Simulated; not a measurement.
Input file:

```yaml
crystal:
  periodic: [false, false, false]
  atoms:
    - {symbol: Al, position_ang: [0.000000, 0.000000, 0.000000]}
    - {symbol: H, position_ang: [3.190581, 0.030283, -0.000167]}
    - {symbol: H, position_ang: [-1.621517, 2.747977, -0.005613]}
    - {symbol: H, position_ang: [-1.569065, -2.778260, 0.005780]}
basis:
  gaussian: {orbitals: cc-pVDZ, point_charges: [{charge: 1.00, position_ang: [7.570, 0.867, -0.623]}]}
correlation: {method: sc_nevpt2, electrons: valence, active_space: {window: {electrons: 2, orbitals: 2}}}
magnetization: {spin_polarized: true, initial_magnetization: 0}
```

```sh
$ dft run in.yaml --threads 1 --pin off --events-out ev --progress --plain --max-ram 2393MiB
```

Question: What does the program do with this input?

Answer: Refused. The input was made wrong on purpose (active space on unrestricted orbitals), so the run isn't a sound calculation of what was asked.
```
Error: invalid value for `correlation.active_space`: it starts from restricted Hartree–Fock orbitals; set hamiltonian.xc: hf without magnetization.spin_polarized
```

The run behind this (4 atoms in its input) lasted 0.03 s of wall time on one thread of Arm Neoverse V1. The host was shared, so the time is rough. The program was a development build.
